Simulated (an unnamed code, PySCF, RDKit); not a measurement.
Dimer: H2O (SMILES O) (first 3 atoms) with CH5N (SMILES CN); geometry from B3LYP-D3(BJ)/def2-TZVP, rigid monomers moved along the line of their centres of mass till H2···N5 is 2.20 Å.
(charge 0, multiplicity 1):
```xyz
10

O      0.03630     0.48707     0.46076
H     -0.30128     0.52749     1.38020
H     -0.52080    -0.15249     0.00807
C      0.34069    -0.41364     4.10849
N     -0.59413     0.57352     3.55696
H      1.32437    -0.25379     3.66759
H      0.01386    -1.41331     3.82118
H      0.43755    -0.38316     5.19961
H     -0.31423     1.51485     3.80733
H     -1.52859     0.43487     3.92271
```

Interaction energies are E(AB) − E(A) − E(B) at the monomers' geometry in the complex; basis-set methods are counterpoise corrected. Rows marked so take none.

Correlated levels freeze the cores. Rows in 6-311+G**, 6-31G* carry no dispersion term and start afresh at each structure (6-31G* with six Cartesian d functions). MP2/6-31G* freezes PySCF's default core.

Run with the unnamed code (Gaussian orbitals); PySCF for 6-311+G** rows, 6-31G* rows; RDKit for the force fields.

```json
[
 {"level": "MMFF94", "interaction energy (kcal/mol)": "-5.22"},
 {"level": "HF/6-31G* (no counterpoise)", "interaction energy (kcal/mol)": "-6.58"},
 {"level": "PBE/def2-TZVPPD", "interaction energy (kcal/mol)": "-6.59"},
 {"level": "BP86/6-31G* (no counterpoise)", "interaction energy (kcal/mol)": "-7.60"},
 {"level": "B3LYP/6-31G*", "interaction energy (kcal/mol)": "-6.67"},
 {"level": "B3LYP/6-311+G** (no counterpoise)", "interaction energy (kcal/mol)": "-6.89"},
 {"level": "wB97X-V/def2-TZVPPD", "interaction energy (kcal/mol)": "-6.66"},
 {"level": "MP2/6-31G* (no counterpoise)", "interaction energy (kcal/mol)": "-8.27"},
 {"level": "MP2/aug-cc-pVDZ", "interaction energy (kcal/mol)": "?"}
]
```

Problem. Complete the blanks.

Solution. 
- MP2/aug-cc-pVDZ, interaction energy (kcal/mol): -6.22

The unnamed code is a program for electronic structure.
